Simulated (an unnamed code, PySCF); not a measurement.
Pair of molecules: H2O (SMILES O) (first 3 atoms) with CH5N (SMILES CN); geometry from B3LYP-D3(BJ)/def2-TZVP, rigid monomers moved along the line of their centres of mass till H2···N5 is 2.20 Å.
(charge 0, multiplicity 1):
```xyz
10

O      0.036     0.487     0.461
H     -0.301     0.527     1.380
H     -0.521    -0.152     0.008
C      0.341    -0.414     4.108
N     -0.594     0.574     3.557
H      1.324    -0.254     3.668
H      0.014    -1.413     3.821
H      0.438    -0.383     5.200
H     -0.314     1.515     3.807
H     -1.529     0.435     3.923
```

Counterpoise-corrected where a basis set is named; no monomer relaxation.

Correlated levels freeze the cores. CBS: X⁻³ extrapolation of the correlation energy, Hartree–Fock from the larger set.

The values were computed with the unnamed code (Gaussian orbitals); PySCF for the dispersion terms. Each number belongs to the level named beside it.

PBE/def2-TZVPPD gives -6.59 kcal/mol for the interaction energy.

Predict the shift from PBE, with its sign, for: PBE-D3(BJ)/def2-TZVPPD, r2SCAN/def2-TZVPPD, PBE0/def2-TZVPPD, wB97M-V/def2-TZVPPD, MP2/CBS(aug-cc-pVDZ, aug-cc-pVTZ), MP2/CBS(aug-cc-pVDZ, aug-cc-pVTZ) + ΔCCSD(T)/aug-cc-pVDZ.

PBE-D3(BJ)/def2-TZVPPD -0.68; r2SCAN/def2-TZVPPD -0.04; PBE0/def2-TZVPPD 0.17; wB97M-V/def2-TZVPPD -0.01; MP2/CBS(aug-cc-pVDZ, aug-cc-pVTZ) -0.01; MP2/CBS(aug-cc-pVDZ, aug-cc-pVTZ) + ΔCCSD(T)/aug-cc-pVDZ 0.09 kcal/mol. 2 of 6 lie above PBE; the widest gap is to PBE-D3(BJ)/def2-TZVPPD.

The unnamed code is a first-principles code.
